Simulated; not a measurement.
# 1T (CdI2-type) TaSe₂: c axis length by level of theory

No measured value is used here.

Problem. Put these levels in order of the c axis length that they give for 1T (CdI2-type) TaSe₂, smallest first: LDA, PBE-D3(BJ), PBE0, PBEsol.

Solution. LDA (6.102 Å), PBE-D3(BJ) (6.145 Å), PBEsol (6.281 Å), PBE0 (6.824 Å)

Density-functional levels without +SOC have no spin–orbit coupling. PBEsol, LDA, PBE0: the cell comes from a level without a dispersion term, which matters for the spacing of layers, chains or molecules. PBEsol, LDA, PBE-D3(BJ), PBE0: the relaxation could not lower the start's symmetry, so the cell can be a saddle point above a distorted one. Cutoffs and k meshes differ between the levels. The program's density-functional and Hartree–Fock values are scalar-relativistic unless marked +SOC, with PAW data made under PBE.
